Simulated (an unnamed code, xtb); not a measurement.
## Two isomers of C5H12O

We compare I, `CCC(C)(C)O`, a singlet, with II, `CC(C)CCO`, a singlet. Both are isolated molecules in the gas phase, relaxed with r2SCAN-D4/def2-SVP, each in the lowest conformer that the search found.

Question: Which of the two would you expect CCSD(T)/def2-SVP + ΔMP2/def2-TZVPP electronic energies to favour?

Answer: Structure I; the calculation gives E(II) − E(I) = +0.256 eV.

How the difference moves with the method:

```csv
level,geometry,E(II) − E(I) (eV),departure from the last row (eV),"job, with rough time for the two"
GFN2-xTB,GFN2-xTB,+0.152,−0.105,optimisation
HF/STO-3G,GFN2-xTB,+0.159,−0.097,"single point, 0.6 s"
r2SCAN-D4/def2-SVP//GFN2-xTB,GFN2-xTB,+0.272,+0.016,"single point, 4.3 s"
r2SCAN-D4/def2-SVP,r2SCAN-D4/def2-SVP,+0.264,+0.008,"optimisation, 51 s"
HF/def2-SVP,r2SCAN-D4/def2-SVP,+0.198,−0.058,part of the CCSD(T) run
MP2/def2-SVP,r2SCAN-D4/def2-SVP,+0.268,+0.012,part of the CCSD(T) run
CCSD(T)/def2-SVP,r2SCAN-D4/def2-SVP,+0.257,+0.001,single point
CCSD(T)/def2-SVP + ΔMP2/def2-TZVPP,r2SCAN-D4/def2-SVP,+0.256,,"single point, 87 s"
```

As drawn, both hold the same kinds of bond in the same numbers. Structure I has 3 methyl groups, II 2.

The levels shown agree on the order. The largest departure from CCSD(T)/def2-SVP + ΔMP2/def2-TZVPP is that of GFN2-xTB, 0.105 eV. The last row adds to CCSD(T) the change of the MP2 difference between the two basis sets, here −0.001 eV.

With thermal terms from frequencies at re-optimised GFN2-xTB minima (ideal gas, soft modes damped towards free rotors, one conformer each, 298.15 K, 1 atm): on the last row, ΔE + ΔZPE = +0.283, ΔH = +0.277, ΔG = +0.271 eV.

Tabulated enthalpies of formation at 298 K are −329.3 kJ/mol for I (CRC Handbook of Chemistry and Physics) and −300.7 kJ/mol for II (CRC Handbook of Chemistry and Physics), a difference of +0.296 eV. Calculated less tabulated ΔH, with the same thermal term: GFN2-xTB −0.123, HF/STO-3G −0.116, r2SCAN-D4/def2-SVP//GFN2-xTB −0.003, r2SCAN-D4/def2-SVP −0.011, HF/def2-SVP −0.077, MP2/def2-SVP −0.007, CCSD(T)/def2-SVP −0.018, CCSD(T)/def2-SVP + ΔMP2/def2-TZVPP −0.019 eV. Handbook values carry no stated uncertainty.

The correlated steps freeze 6 core orbitals. Programs: unnamed code, xtb 6.7.1; the last row on 2 threads of Intel(R) Xeon(R) Platinum 8375C CPU @ 2.90GHz (Ice Lake) on a shared host.
